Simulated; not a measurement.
C5H8 can be A, `CC=C1CC1`, or B, `C=C/C=C\C`.

Program: an electronic-structure code. Geometries: PBE0-D4/def2-TZVP. ΔE: electronic, gas phase. CCSD(T)/CBS is the MP2 limit (def2-TZVPP, def2-QZVPP) plus CCSD(T) − MP2 in def2-TZVPP, frozen cores. Functionals use def2-TZVPP. B3LYP here is the variant with VWN-RPA as its local correlation; programs differ in this. Each species was taken in one conformer, which may not be the lowest.

(1) Which isomer does CCSD(T)/CBS put lower? Give the gap. (Estimate.)

(2) Give E(B) − E(A) in kJ/mol with PBE0-D4, HF/def2-TZVPP, PBE-D4, B2PLYP, B3LYP-D4, ωB97M-V, r2SCAN-D4. (An estimate is asked.)

Largest T1 diagnostic: 0.011.

Results:

(1) The calculation gave: B, by 79.1 kJ/mol.

(2) The program gave: PBE0-D4 -59.6, HF/def2-TZVPP -86.8, PBE-D4 -64.8, B2PLYP -79.6, B3LYP-D4 -82.2, ωB97M-V -66.6, r2SCAN-D4 -69.0. None reverses the order clearly.

In def2-TZVPP, CCSD(T) changes the Hartree–Fock value by +8.8 kJ/mol (the triples alone add −2.4 kJ/mol) and MP2 changes it by +17.8 kJ/mol. From PBE to PBE0 (25 % exact exchange), in def2-TZVPP and without D4, E(B) − E(A) moves by +5.1 kJ/mol.

Wall times of runs on species here (13 atoms): PBE0-D4/def2-TZVPP single point (2 runs), 1.4 to 2.1 s each; PBE0-D4/def2-TZVP vibrational analysis, 2.2 min. They ran on 4 threads of Arm Neoverse V2 or Intel Xeon 6975P-C. The hosts were shared, so the times are rough. The program was a development build.
